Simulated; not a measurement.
in.yaml

```yaml
crystal:
  periodic: [false, false, false]
  atoms:
    - {symbol: Be, position_ang: [0.000000, 0.000000, 0.230876]}
    - {symbol: Be, position_ang: [0.000000, 0.000000, -1.629542]}
    - {symbol: H, position_ang: [0.000000, 0.000000, 1.398665]}
basis:
  gaussian: {orbitals: def2-mTZVP}
magnetization: {spin_polarized: false, initial_magnetization: 1}
correlation: {method: fic_mrcisd_q_relaxed, electrons: outside_noble_gas, active_space: {window: {electrons: 5, orbitals: 6}}}
scf: {lower_state_search: off}
```

```sh
$ dft run in.yaml --threads 1 --pin off --events-out ev --progress --plain --max-ram 2393MiB
```

Log:

```
these checks for a lower state are left out or cut short: stability, starts, cluster_reference, orbital_swaps, neighbouring_geometries, increment
329 factors; integrals over basis functions are off by at most 1.2e-4 eV
mean field evaluation 1: about -807.9169 eV, gradient 8.6e0 eV
mean field evaluation 2: about -807.9191 eV, gradient 8.6e0 eV
mean field evaluation 4: about -809.1316 eV, gradient 7.2e-1 eV
mean field evaluation 8: about -809.1432 eV, gradient 8.6e-4 eV
mean field -809.14321977 eV, -29.7354648696 hartree, gradient 4.0e-6 eV, S^2 0.750000; 0 other end points of the search recorded, 0 dependent functions left out
reference -809.14321977 eV, -29.7354648696 hartree; 5, 4 occupied and 20, 21 virtual orbitals, 329 factors
state -809.88365139 eV, -29.7626752296 hartree
contracted CI cycle   1: correlation -0.00000000 eV, -0.0000000000 hartree, residual 4.74e0 eV
contracted CI cycle   2: correlation -0.61567175 eV, -0.0226255193 hartree, residual 1.56e0 eV
contracted CI cycle   3: correlation -0.68003211 eV, -0.0249907191 hartree, residual 6.20e-1 eV
contracted CI cycle   4: correlation -0.68929809 eV, -0.0253312375 hartree, residual 2.96e-1 eV
contracted CI cycle   5: correlation -0.69121553 eV, -0.0254017022 hartree, residual 1.24e-1 eV
contracted CI cycle   6: correlation -0.69159133 eV, -0.0254155126 hartree, residual 6.09e-2 eV
contracted CI cycle   7: correlation -0.69168011 eV, -0.0254187751 hartree, residual 2.94e-2 eV
contracted CI cycle   8: correlation -0.69170275 eV, -0.0254196072 hartree, residual 1.47e-2 eV
contracted CI cycle   9: correlation -0.69170749 eV, -0.0254197814 hartree, residual 5.88e-3 eV
contracted CI cycle  10: correlation -0.69170837 eV, -0.0254198137 hartree, residual 2.67e-3 eV
contracted CI cycle  11: correlation -0.69170850 eV, -0.0254198185 hartree, residual 9.96e-4 eV
state -809.88365139 eV, -29.7626752296 hartree; corrected -810.59733535 eV, -29.7889026316 hartree
Total energy: -810.59733535 eV, -29.7889026316 hartree
Checks for a lower state left out: stability, starts, cluster_reference, orbital_swaps, neighbouring_geometries, increment
```

Natural occupations: 1.9863 1.9401 0.9984 0.0309 0.0309 0.0134.

Ran on 1 thread of Arm Neoverse N1, shared host: 1 s wall, 0.17 GiB peak host memory.
